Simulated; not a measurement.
Molecule: C3H9BN, net charge 0, doublet state. It need not be the lowest isomer of its formula. 
Structure (B3LYP-D3(BJ)/def2-TZVP minimum search):
```
B
N 1 1.4241
H 2 1.0102 1 117.14
C 2 1.3734 3 114.08 1 -180.00
H 4 1.0762 2 119.07 3 180.00
H 4 1.0772 5 121.38 2 -180.00
C 1 1.5757 2 118.47 3 0.00
H 7 1.0935 1 114.55 2 0.00
H 7 1.0955 8 107.63 1 123.41
H 7 1.0955 8 107.63 9 113.18
C 1 1.5777 2 119.22 3 180.00
H 11 1.0908 1 112.61 2 -180.00
H 11 1.0956 12 107.52 1 123.16
H 11 1.0956 12 107.52 13 113.69
```
Charge 0, spin multiplicity 2.


Quantity: enthalpy of formation at 298 K (from the atomisation energy, B3LYP-D3(BJ)/def2-TZVP harmonic zero-point and thermal terms from the program, and the atoms' enthalpies of formation in the G2/97 table, which holds older values for B and Si; no spin-orbit terms, and no core term in the frozen-core levels), in eV. Valence correlation only, unless marked. UHF or UKS for open shells. Spin-orbit coupling is left out. No relativistic terms. The coupled-cluster limit lacks core correlation, which all-electron functionals hold. CBS marks a two-point X^-3 extrapolation of the correlation energy; Hartree-Fock from the larger set.

| level | program | enthalpy of formation at 298 K (eV) | minus last row |
|---|---|---|---|
| HF/cc-pVQZ | unnamed code | 13.54 | 13.61 |
| BLYP-D3(BJ)/def2-TZVPD | unnamed code + dftd3 | -0.39 | -0.32 |
| revPBE-D4/def2-TZVPD | unnamed code + dftd4 | -0.29 | -0.22 |
| B97M-V/def2-TZVPD | unnamed code | -0.45 | -0.38 |
| B3LYP-D3(BJ)/def2-TZVPD | unnamed code + dftd3 | -0.66 | -0.59 |
| r2SCAN0-D4/def2-TZVPD | unnamed code + dftd4 | -0.01 | 0.06 |
| wB97M-V/def2-TZVPD | unnamed code | -0.47 | -0.40 |
| MP2/6-31G | unnamed code | 7.33 | 7.40 |
| MP2/cc-pVQZ | unnamed code | -0.13 | -0.06 |
| MP2/CBS(cc-pVTZ,cc-pVQZ) | unnamed code | -0.65 | -0.58 |
| SCS-MP2/cc-pVTZ | unnamed code | 0.75 | 0.82 |
| CCSD/STO-3G | unnamed code | -1.85 | -1.78 |
| CCSD(T)/cc-pVTZ | unnamed code | 1.18 | 1.25 |
| CCSD(T)/cc-pVQZ | unnamed code | 0.42 | 0.49 |
| CCSD(T)/CBS(cc-pVTZ,cc-pVQZ) | unnamed code | -0.07 | 0.00 |
